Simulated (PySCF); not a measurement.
# C2H7N (SMILES CNC): levels of theory compared

Wanted: a comparison of 6 runs (B2PLYP/cc-pVDZ, BLYP/cc-pVDZ, M06-L/cc-pVDZ, PBE0/cc-pVDZ, SVWN5/cc-pVDZ, wB97X/cc-pVDZ) of C2H7N. 

The calculation is run with PySCF 2.14.0.

2 further runs of the same task are left out: 2 set aside as unsound or not needed.

**1. Starting point**

C2H7N: 10 atoms, total charge 0, spin state singlet. SMILES: `CNC`. The C3–H10 distance was set to 1.656 Å, away from the relaxed value. At this shape a bond of the SMILES string is far longer than usual.

Bond lengths: C1–N2 1.445 Å, N2–C3 1.445 Å, C1–H4 1.092 Å, C1–H5 1.094 Å, C1–H6 1.104 Å, N2–H7 1.011 Å, C3–H8 1.094 Å, C3–H9 1.092 Å. Some angles: C1–N2–C3 112.8°, C1–N2–H7 109.8°, C3–N2–H7 109.8°, N2–C1–H4 110.0°, N2–C1–H5 109.4°, N2–C1–H6 114.0°, N2–C3–H8 109.4°, N2–C3–H9 110.0°, H4–C1–H5 107.5°, H4–C1–H6 108.3°. A long bond or contact: C3–H10 1.656 Å.

**2. The energy at B2PLYP/cc-pVDZ (run 1)**

Input file input.py:

```python
from pyscf import gto, dft, mp

system = gto.M(
    atom='''
C     -2.250035    -0.031222    -1.195524
N     -1.500191    -1.130476     1.187988
C      1.156197    -1.753140     1.274915
H     -4.241617     0.503948    -1.129761
H     -2.030826    -1.433588    -2.699179
H     -1.138309     1.646477    -1.743733
H     -1.933316     0.062508     2.616810
H      1.557764    -3.247725    -0.096270
H      1.650549    -2.474638     3.143854
H      3.049451     0.649499     0.616429
''',
    spin=0,
    unit='bohr',
    verbose=3,
    max_memory=1860,
    basis='cc-pvdz',
)

calc0 = dft.RKS(system)
calc0.xc = '0.53*HF + 0.47*B88, 0.73*LYP'
calc0.grids.level = 5
calc0.conv_tol = 1e-10
calc0.kernel()
if not calc0.converged:
    calc0 = calc0.newton().run(calc0.mo_coeff, calc0.mo_occ)

pt = mp.MP2(calc0, frozen=3).run()
e_tot = calc0.e_tot + 0.27 * pt.e_corr
print('PT2 part  %.8f' % (0.27 * pt.e_corr))
print('E = %.10f Eh' % e_tot)
```

Started as:

```sh
$ OMP_NUM_THREADS=1 python input.py
```

Standard output:

```text
converged SCF energy = -134.782259241562
E(RMP2) = -135.366875750184  E_corr = -0.584616508622077
E(SCS-RMP2) = -135.369160881301  E_corr = -0.586901639738405
PT2 part  -0.15784646
E = -134.9401056989 Eh
```

Run time: 13 s. Hardware: 1 thread of Arm Neoverse V2, shared host; peak memory 0.38 GiB.

**3. The energy at BLYP/cc-pVDZ (run 2)**

Input file calc.py:

```python
from pyscf import gto, dft

mol = gto.Mole()
mol.atom = '''
C     -2.250035    -0.031222    -1.195524
N     -1.500191    -1.130476     1.187988
C      1.156197    -1.753140     1.274915
H     -4.241617     0.503948    -1.129761
H     -2.030826    -1.433588    -2.699179
H     -1.138309     1.646477    -1.743733
H     -1.933316     0.062508     2.616810
H      1.557764    -3.247725    -0.096270
H      1.650549    -2.474638     3.143854
H      3.049451     0.649499     0.616429
'''
mol.verbose = 4
mol.basis = 'cc-pvdz'
mol.spin = 0
mol.unit = 'bohr'
mol.max_memory = 1860
mol.build()

calc0 = dft.RKS(mol, xc='blyp')
calc0.grids.level = 5
calc0.conv_tol = 1e-10
calc0.kernel()
if not calc0.converged:
    calc0 = calc0.newton().run(calc0.mo_coeff, calc0.mo_occ)

e_tot = calc0.e_tot
print('E(%s) = %.9f' % ('BLYP', e_tot))
```

Started as:

```sh
$ OMP_NUM_THREADS=1 python calc.py
```

Standard output:

```text
PySCF version 2.14.0

[... 82 lines left out ...]
converged SCF energy = -135.025027723618
E(BLYP) = -135.025027724
```

Wall time 14 s (1 thread of Arm Neoverse V2, shared host); peak memory 0.38 GiB.

Runs 3 to 5 aren't shown in full; the table further down has their settings and results.

**4. The energy at wB97X/cc-pVDZ (run 6)**

Input file job.py:

```python
from pyscf import gto, dft

molecule = gto.M(
    atom='''
C   -1.190667  -0.016522  -0.632644
N   -0.793867  -0.598222   0.628656
C    0.611833  -0.927722   0.674656
H   -2.244567   0.266678  -0.597844
H   -1.074667  -0.758622  -1.428344
H   -0.602367   0.871278  -0.922744
H   -1.023067   0.033078   1.384756
H    0.824333  -1.718622  -0.050944
H    0.873433  -1.309522   1.663656
H    1.613700   0.343700   0.326200
''',
    basis='cc-pvdz',
    charge=0,
    max_memory=1860,
    verbose=4,
    spin=0,
)

ks = dft.RKS(molecule)
ks.xc = 'wb97x'
ks.conv_tol = 1e-10
ks.grids.level = 5
ks.kernel()
if not ks.converged:
    ks = ks.newton().run(ks.mo_coeff, ks.mo_occ)

e_final = ks.e_tot
print('Final energy', e_final)
```

Started as:

```sh
$ OMP_NUM_THREADS=1 python job.py
```

Standard output:

```text
PySCF version 2.14.0

[... 79 lines left out ...]
converged SCF energy = -135.060927487549
Final energy -135.0609274875492
```

Wall time 19 s (1 thread of Arm Neoverse V2, shared host); peak memory 0.38 GiB.

**5. The series**

```tsv
run	level	frozen core orbitals	energy (Eh)	dipole moment (D)	HOMO energy (eV)	LUMO energy (eV)	wall time
1	B2PLYP/cc-pVDZ	3	-134.940106	0.78	-7.55	1.83	13 s
2	BLYP/cc-pVDZ	–	-135.025028	1.04	-4.98	-0.35	14 s
3	M06-L/cc-pVDZ	–	-135.081033	0.92	-5.40	-0.13	29 s
4	PBE0/cc-pVDZ	–	-134.935528	0.84	-6.38	0.53	13 s
5	SVWN5/cc-pVDZ	–	-133.873366	0.94	-5.12	-0.50	9.6 s
6	wB97X/cc-pVDZ	–	-135.060927	0.77	-8.72	2.70	19 s
```

**6. Summary of results**

| quantity | value |
| --- | --- |
| run 6: total energy | -135.06093 Eh |
| run 6: dipole moment | 0.77 D |
| run 6: HOMO energy | -8.72 eV |
| run 6: LUMO energy | 2.70 eV |
| run 6: HOMO–LUMO gap | 11.41 eV |

In words: The dipole moment (its size) runs from 0.77 D (wB97X/cc-pVDZ) to 1.04 D (BLYP/cc-pVDZ). The HOMO–LUMO gap runs from 4.62 eV (SVWN5/cc-pVDZ) to 11.41 eV (wB97X/cc-pVDZ). Totals of different functionals can't be ranked against each other. All runs together took 97 s, the longest 29 s.
